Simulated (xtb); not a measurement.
**C4H6O2 (allyl formate) at GFN2-xTB**

Aim: the energy change on altering one bond length of C4H6O2 (allyl formate) at GFN2-xTB, from 2 runs. 

The calculation is run with xtb 6.7.1.

10 further runs of the same task are left out: 10 set aside as unsound or not needed.

**1. The structure to begin with**

C4H6O2: 12 atoms, total charge 0, spin state singlet. As SMILES, `C=CCOC=O`. The shape is that of a PBE0-D4/def2-TZVP optimisation. This is one conformer, not always the lowest.

Bond lengths: C1–C2 1.324 Å, C2–C3 1.485 Å, C3–O4 1.438 Å, O4–C5 1.330 Å, C5–O6 1.196 Å, C1–H7 1.083 Å, C1–H8 1.086 Å, C2–H9 1.087 Å, C3–H10 1.095 Å, C3–H11 1.092 Å, C5–H12 1.100 Å. Some angles: C1–C2–C3 123.6°, C2–C3–O4 108.1°, C3–O4–C5 115.4°, O4–C5–O6 125.9°, C1–C2–H9 120.4°, C3–C2–H9 116.0°, C2–C1–H7 121.5°, C2–C1–H8 121.4°, C2–C3–H10 111.6°, C2–C3–H11 111.8°.

**2. Energy and forces at GFN2-xTB**

coord reads:

```
$coord angs
    -0.5039000    -2.0517000     0.8497000  C
     0.2824000    -1.2275000     0.1751000  C
    -0.1689000     0.0797000    -0.3659000  C
     0.7374000     1.0934000     0.1033000  O
     0.5203000     2.3159000    -0.3723000  C
    -0.3467000     2.6277000    -1.1350000  O
    -0.1510000    -3.0161000     1.1951000  H
    -1.5337000    -1.7932000     1.0762000  H
     1.3133000    -1.5009000    -0.0353000  H
    -0.1553000     0.0883000    -1.4604000  H
    -1.1838000     0.3236000    -0.0437000  H
     1.2671000     3.0060000     0.0471000  H
$end
```

On the command line:

```console
$ xtb coord --grad --gfn2 > run.log 2> xtb.err
```

The program printed:

```text
* xtb version 6.7.1
[...]
          :  # basis functions                  30          :
[...]
          :  # electrons                        34          :
[...]
          :  Hamiltonian                  GFN2-xTB          :
[...]
          :  net charge                          0          :
          :  unpaired electrons                  0          :
[...]
   *** convergence criteria satisfied after 11 iterations ***
[...]
         ::                     SUMMARY                     ::
         :::::::::::::::::::::::::::::::::::::::::::::::::::::
         :: total energy             -19.713508111948 Eh    ::
         :: gradient norm              0.020647452780 Eh/a0 ::
         :: HOMO-LUMO gap              4.854291064556 eV    ::
         ::.................................................::
         :: SCC energy               -19.943526846526 Eh    ::
         :: -> isotropic ES            0.039131581195 Eh    ::
         :: -> anisotropic ES          0.002049705146 Eh    ::
         :: -> anisotropic XC          0.005908249346 Eh    ::
         :: -> dispersion             -0.005995740551 Eh    ::
         :: repulsion energy           0.230018734578 Eh    ::
         :: add. restraining           0.000000000000 Eh    ::
         :: total charge              -0.000000000000 e     ::
         :::::::::::::::::::::::::::::::::::::::::::::::::::::
[...]
        17        2.0000           -0.4247286             -11.5575 (HOMO)
        18                         -0.2463367              -6.7032 (LUMO)
[...]
     #   Z          covCN         q      C6AA      α(0)
     1   6 C        2.837    -0.086    30.146     8.998
     2   6 C        2.884    -0.032    28.786     8.796
     3   6 C        3.713     0.077    19.424     6.297
     4   8 O        1.702    -0.246    18.079     5.741
     5   6 C        2.668     0.335    21.306     7.553
     6   8 O        0.856    -0.373    21.148     6.166
     7   1 H        0.925     0.055     2.260     2.351
     8   1 H        0.925     0.050     2.314     2.379
     9   1 H        0.925     0.057     2.231     2.336
    10   1 H        0.924     0.065     2.137     2.286
    11   1 H        0.924     0.063     2.169     2.303
    12   1 H        0.923     0.034     2.526     2.485
[...]
molecular dipole:
                 x           y           z       tot (Debye)
 q only:        0.175      -0.877       0.354
   full:        0.279      -0.795       0.398       2.368
molecular quadrupole (traceless):
[...]
          | TOTAL ENERGY              -19.713508111948 Eh   |
          | GRADIENT NORM               0.020647452780 Eh/α |
          | HOMO-LUMO GAP               4.854291064556 eV   |
           -------------------------------------------------
[...]
```

Standard error:

```text
normal termination of xtb
```

Wall time 0.046 s (1 thread of Intel Xeon Platinum 8259CL at 2.50GHz (Skylake/Cascade Lake), shared host).

**3. The distorted shape, same level**

xtb.inp reads:

```
$chrg 0
$spin 0
$end
```

geom.xyz reads:

```xyz
12
C4H6O2
C     -0.37384800    -2.09847100     0.96410600
C      0.41245200    -1.27427100     0.28950600
C     -0.03884800     0.03292900    -0.25149400
O      0.86745200     1.04662900     0.21770600
C      0.65035200     2.26912900    -0.25789400
O     -0.34670000     2.62770000    -1.13500000
H     -0.02094800    -3.06287100     1.30950600
H     -1.40364800    -1.83997100     1.19060600
H      1.44335200    -1.54767100     0.07910600
H     -0.02524800     0.04152900    -1.34599400
H     -1.05374800     0.27682900     0.07070600
H      1.39715200     2.95922900     0.16150600
```

On the command line:

```console
$ xtb geom.xyz --grad -I xtb.inp --gfn 2 --json > out.txt 2> xtb.err
```

The program printed:

```text
* xtb version 6.7.1
[...]
          :  # basis functions                  30          :
[...]
          :  # electrons                        34          :
[...]
          :  Hamiltonian                  GFN2-xTB          :
[...]
          :  net charge                          0          :
          :  unpaired electrons                  0          :
[...]
   *** convergence criteria satisfied after 11 iterations ***
[...]
         ::                     SUMMARY                     ::
         :::::::::::::::::::::::::::::::::::::::::::::::::::::
         :: total energy             -19.678862464734 Eh    ::
         :: gradient norm              0.215594967537 Eh/a0 ::
         :: HOMO-LUMO gap              3.616897807703 eV    ::
         ::.................................................::
         :: SCC energy               -19.877866578664 Eh    ::
         :: -> isotropic ES            0.044636429292 Eh    ::
         :: -> anisotropic ES          0.002857515766 Eh    ::
         :: -> anisotropic XC          0.008151899888 Eh    ::
         :: -> dispersion             -0.005904330847 Eh    ::
         :: repulsion energy           0.199004113931 Eh    ::
         :: add. restraining           0.000000000000 Eh    ::
         :: total charge               0.000000000000 e     ::
         :::::::::::::::::::::::::::::::::::::::::::::::::::::
[...]
        17        2.0000           -0.4216288             -11.4731 (HOMO)
        18                         -0.2887103              -7.8562 (LUMO)
[...]
     #   Z          covCN         q      C6AA      α(0)
     1   6 C        2.837    -0.085    30.123     8.994
     2   6 C        2.884    -0.033    28.824     8.802
     3   6 C        3.713     0.073    19.487     6.307
     4   8 O        1.702    -0.201    17.356     5.625
     5   6 C        2.665     0.288    22.120     7.695
     6   8 O        0.852    -0.430    22.282     6.329
     7   1 H        0.925     0.057     2.236     2.339
     8   1 H        0.925     0.052     2.290     2.367
     9   1 H        0.925     0.058     2.223     2.332
    10   1 H        0.924     0.076     2.019     2.222
    11   1 H        0.924     0.073     2.058     2.243
    12   1 H        0.923     0.073     2.057     2.243
[...]
molecular dipole:
                 x           y           z       tot (Debye)
 q only:        0.395      -1.105       0.596
   full:        0.503      -1.038       0.646       3.359
molecular quadrupole (traceless):
[...]
          | TOTAL ENERGY              -19.678862464734 Eh   |
          | GRADIENT NORM               0.215594967537 Eh/α |
          | HOMO-LUMO GAP               3.616897807703 eV   |
           -------------------------------------------------
[...]
```

Standard error:

```text
normal termination of xtb
```

Run time: 0.042 s. Hardware: 1 thread of Intel Xeon Platinum 8259CL at 2.50GHz (Skylake/Cascade Lake), shared host.

**4. What came out**

Level: GFN2-xTB.

| quantity | value |
| --- | --- |
| first shape: total energy | -19.71351 Eh |
| first shape: dipole moment | 2.37 D |
| first shape: HOMO energy | -11.56 eV |
| first shape: LUMO energy | -6.70 eV |
| first shape: HOMO–LUMO gap | 4.85 eV |
| first shape: dispersion energy | -15.74 kJ/mol |
| first shape: largest force on an atom | 0.603 eV/Å |
| first shape: mean polarisability (D4 model) | 57.7 bohr³ |
| distorted shape: total energy | -19.67886 Eh |
| distorted shape: dipole moment | 3.36 D |
| distorted shape: HOMO energy | -11.47 eV |
| distorted shape: LUMO energy | -7.86 eV |
| distorted shape: HOMO–LUMO gap | 3.62 eV |
| distorted shape: dispersion energy | -15.50 kJ/mol |
| distorted shape: largest force on an atom | 8.604 eV/Å |
| distorted shape: mean polarisability (D4 model) | 57.5 bohr³ |
| energy change with the C5–O6 bond stretched from 1.196 to 1.376 Å | 0.943 eV |

What this shows: With the C5–O6 bond stretched from 1.196 to 1.376 Å the energy rises by 0.94 eV (21.7 kcal/mol). The first shape isn't relaxed at this level, so the change isn't measured from a minimum. The largest force (first shape) is 0.60 eV/Å: the shape isn't a stationary point for this species at this level.
